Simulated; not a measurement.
The input, for the program:

```yaml
crystal:
  periodic: [false, false, false]
  atoms:
    - {symbol: Cl, position_ang: [0.000000, -0.369686, 1.635032]}
    - {symbol: Si, position_ang: [0.000000, 0.849888, -0.046560]}
    - {symbol: Si, position_ang: [0.000000, -0.383225, -2.017380]}
basis:
  gaussian: {orbitals: def2-SVP}
magnetization: {spin_polarized: false, initial_magnetization: 5}
correlation: {method: sc_nevpt2, electrons: outside_noble_gas, active_space: {window: {electrons: 5, orbitals: 6}}}
accuracy: high
```

```sh
$ dft run in.yaml --threads 1 --pin off --events-out ev --progress --plain --max-ram 2393MiB
```

The program prints:

```
917 factors; integrals over basis functions are off by at most 3.4e-9 eV
mean field evaluation 1: about -28213.8509 eV, gradient 1.0e1 eV
mean field evaluation 2: about -28213.8609 eV, gradient 1.0e1 eV
mean field evaluation 4: about -28215.3366 eV, gradient 2.3e0 eV
mean field evaluation 8: about -28215.4572 eV, gradient 1.2e-1 eV
mean field -28215.45759667 eV, -1036.8989415536 hartree, gradient 2.8e-8 eV, S^2 8.750000; 0 other end points of the search recorded, 0 dependent functions left out
reference -28215.45759667 eV, -1036.8989415536 hartree; 25, 20 occupied and 29, 34 virtual orbitals, 917 factors
state -28215.45759667 eV, -1036.8989415536 hartree
state -28215.45759667 eV, -1036.8989415536 hartree; corrected -28221.51301564 eV, -1037.1214740961 hartree
WARN: 1 active orbitals are nearly empty or full. The corrections depend on them more than the energy does, and are more stable in an active space without them
Total energy: -28221.51301564 eV, -1037.1214740961 hartree
```

Natural occupations: 1.0000 1.0000 1.0000 1.0000 1.0000 0.0000.

Ran on 1 thread of Intel Xeon 6975P-C, shared host: 2.2 s wall, 0.16 GiB peak host memory.
